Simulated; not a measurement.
A nudged elastic band was laid between two geometries of CH$_{4}$BF (7 atoms, charge 0, multiplicity 1).

Computed with RKS r2SCAN-D4/def2-TZVP.

- movable images: 7
- climbing image: yes
- spring: 5.0 eV/Å²
- optimiser: quadratic models (default)
- start path: through a guess of the saddle point
- force threshold: 0.03 eV/Å
- iteration limit: 60
- end points: relaxed

Initial state:

```xyz
7
Properties=species:S:1:pos:R:3
B -0.740 0.020 -0.449
F -0.920 -0.812 -1.473
C 0.583 -0.011 0.363
H 1.293 -0.767 0.025
H -1.649 0.768 -0.211
H 0.367 -0.171 1.425
H 1.065 0.973 0.320
```

Final state:

```xyz
7
Properties=species:S:1:pos:R:3
B -0.890 0.721 0.216
F 0.385 -1.629 -1.524
C 0.376 0.374 0.634
H 0.275 -0.969 -0.856
H -1.967 0.987 -0.165
H 0.547 -0.339 1.437
H 1.274 0.857 0.258
```

(1) Which bonds break or form, and what moves?

(2) What energy profile does the band end with?

(3) What is the geometry of the highest image?

The band took 27 iterations and about 18 core-minutes.

## Answers

(1) Bonds broken: B1–F2, C3–H4. Bonds formed: F2–H4. CH4BF becomes CH3B + FH.

(2) The forces met the threshold. The highest image is number 5 of 0 to 8, 84.0 kcal/mol above the first end and 4.7 kcal/mol above the last; the last end lies 79.2 kcal/mol above the first. Neighbouring images differ by up to 1.8 eV, so the band resolves the path poorly. A vibrational analysis at the climbing image gives one clearly imaginary mode, 613i cm⁻¹: a first-order saddle point. The orbitals stay closed-shell, which can raise the energy where a bond breaks towards radicals; this wasn't checked here.

```csv
image,path coordinate (Å),energy (kcal/mol),B1–F2 (Å),C3–H4 (Å),F2–H4 (Å)
0,0.00,0.0,1.33,1.09,2.67
1,0.55,0.1,1.33,1.09,2.69
2,1.10,0.3,1.33,1.10,2.75
3,1.65,8.4,1.34,1.11,2.19
4,2.20,49.5,1.45,1.29,1.56
5,2.75,84.0,1.73,1.74,1.04
6,3.43,81.3,2.50,2.09,0.95
7,4.11,79.9,2.93,2.07,0.95
8,4.79,79.2,3.19,2.01,0.95
```

(3) 
```xyz
7
Properties=species:S:1:pos:R:3
B -0.713 0.235 -0.125
F -0.174 -0.610 -1.541
C 0.491 0.265 0.623
H 0.325 -0.886 -0.668
H -1.887 0.297 -0.193
H 0.465 0.383 1.702
H 1.492 0.315 0.201
```

Run time: 5 min on 4 threads of Arm Neoverse N1, with other jobs on the host, peak memory 0.18 GiB.
